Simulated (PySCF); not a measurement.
Structure problem from calculated spectra and properties.

Formula: C2F2O2.

* Valence photoelectron: vertical ionisation energy: 12.65 eV [ΔSCF CAM-B3LYP/def2-SVPD]
* Dipole: 0.00 D by symmetry (numerical residue 0.01 D) [CAM-B3LYP/def2-SVPD]
* UV, strongest line: among the 10 lowest singlet transitions: S4 at 8.13 eV (152 nm, f = 0.229) [TDDFT CAM-B3LYP/def2-SVPD]
* NMR, other nuclei: isotropic shieldings of nuclei other than C and H, by class: -137 (2 O), 148 (2 F) ppm [GIAO PBE0/pcSseg-1]
* Rotational structure: rotational constants A, B, C: 5.997, 3.587, 2.245 GHz [PBE0-D3(BJ)/def2-SVP]
* XPS: C1s 297.7 (×2), O1s 540.4 (×2), F1s 695.0 (×2) eV [ΔSCF SCAN, pcX-2 on the ionised atom, pcseg-1 elsewhere, spin-free X2C]
* 13C NMR: chemical shifts (computed TMS as zero) by class: 150.5 (2 C) ppm [GIAO PBE0/pcSseg-1]
* Couplings: largest of the computed one-bond spin–spin couplings (means over like bonds): 19F–13C -437.7 (×2), 13C–13C +126.7, 17O–13C +23.4 (×2) Hz [B3LYP/pcJ-1]

Electronic properties: PySCF, gas phase, density fitting. Levels stand in brackets. Geometry: PBE0-D3(BJ)/def2-SVP, one conformer, isolated molecule. NMR classes are plain means over equivalent atoms (diastereotopic ones count apart unless rotation or inversion swaps them), as if these changed places fast.

Problem. Propose a structure and show how it fits.

Solution. Numbering: `[O:1]=[C:2]([F:3])[C:4](=[O:5])[F:6]`. Its formula, C2F2O2, gives 2 degrees of unsaturation: 0 rings and 2 π bonds in the structure found. 2 carbons fall into 1 class: acyl halide carbon [C2/C4] (150.5 ppm, 2 C). The other shieldings belong to: -137 ppm, carbonyl oxygen [O1/O5]; 148 ppm, acyl fluorine [F3/F6]. The couplings run between: -437.7 Hz, acyl fluorine [F3] and acyl halide carbon [C2] (with 1 like pair); +126.7 Hz, acyl halide carbon [C2] and acyl halide carbon [C4]; +23.4 Hz, carbonyl oxygen [O1] and acyl halide carbon [C2] (with 1 like pair). The core levels belong to: C1s 297.7 eV, acyl halide carbon [C2/C4]; O1s 540.4 eV, carbonyl oxygen [O1/O5]; F1s 695.0 eV, acyl fluorine [F3/F6]. The first electron is taken from the HOMO, whose largest Löwdin shares are 0.36 on each of 2 atoms of one kind (carbonyl oxygen) and 0.08 on each of 2 atoms of one kind (acyl halide carbon). The vanishing dipole is forced by symmetry. The optimised geometry has point group C2h and is an asymmetric top. Structure: `O=C(F)C(=O)F` (oxalyl fluoride). The assignments are read from this structure; whether some other isomer fits the data as well wasn't checked.

Shape of the structure used: `[O:1]=[C:2]([F:3])[C:4](=[O:5])[F:6]`: O1–C2–C4–O5 -179°.

Cost: 5 timed runs behind this (inputs of 6 atoms) took 6.5 to 26 s of wall time each (median 14 s), on one thread of Arm Neoverse V1. For example: PBE0/pcSseg-1 NMR shielding, 6.5 s; B3LYP/pcJ-1 indirect spin-spin coupling, 14 s; PBE0-D3(BJ)/def2-SVP geometry optimisation, 14 s; TDDFT CAM-B3LYP/def2-SVPD, 26 s. Each time covers all that its run computed. The hosts were shared with other jobs, which can slow a run.
